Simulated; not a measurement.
# Volume per atom (Å³) in related cells

A. Cu (fcc, Fm-3m)
B. Ta (bcc, Im-3m)

Plane-wave PAW calculations with the program, its PAW set soft_1. Each column's cells are at rest at that level. No structure search was made; lower ones may exist.

```tsv
cell	PBE
A	11.95
B	18.31
```

With PBE the value of B exceeds that of A by 6.36 Å³.
